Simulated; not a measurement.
Input (SVWN5/def2-TZVPD):

Input:
```yaml
crystal:
  periodic: [false, false, false]
  atoms:
    - {symbol: C, position_ang: [0.00319266, 0.00643257, 0.66040383]}
    - {symbol: C, position_ang: [-0.00319266, -0.00643257, -0.66040383]}
    - {symbol: F, position_ang: [0.02490825, 1.11427502, 1.37583632]}
    - {symbol: F, position_ang: [-0.01150102, -1.08726216, 1.39745609]}
    - {symbol: F, position_ang: [0.01150102, 1.08726216, -1.39745609]}
    - {symbol: F, position_ang: [-0.02490825, -1.11427502, -1.37583632]}
basis:
  gaussian:
    orbitals: def2-TZVPD
hamiltonian:
  xc: {name: SVWN5}
total_charge: 1
magnetization: {spin_polarized: true, initial_magnetization: 1}
```

End of the output:

```
integrals: 0.15 GiB planned
1136 factors; their error is unknown
mean field: 1.37 GiB planned
mean field evaluation 1: about -12843.8271 eV, gradient 4.4e1 eV
mean field evaluation 2: about -12836.9883 eV, gradient 6.8e1 eV
mean field evaluation 4: about -12848.5368 eV, gradient 1.3e0 eV
mean field evaluation 8: about -12848.5302 eV, gradient 5.0e-2 eV
mean field evaluation 16: about -12848.5302 eV, gradient 1.9e-5 eV
mean field -12848.53016350 eV, -472.1747744622 hartree, gradient 1.9e-5 eV, S^2 0.750662; 0 other end points of the search recorded, 0 dependent functions left out
reference -12848.53021981 eV, -472.1747765314 hartree; 24, 23 occupied and 210, 211 virtual orbitals, 1136 factors
Total energy: -12848.53021981 eV, -472.1747765314 hartree
```
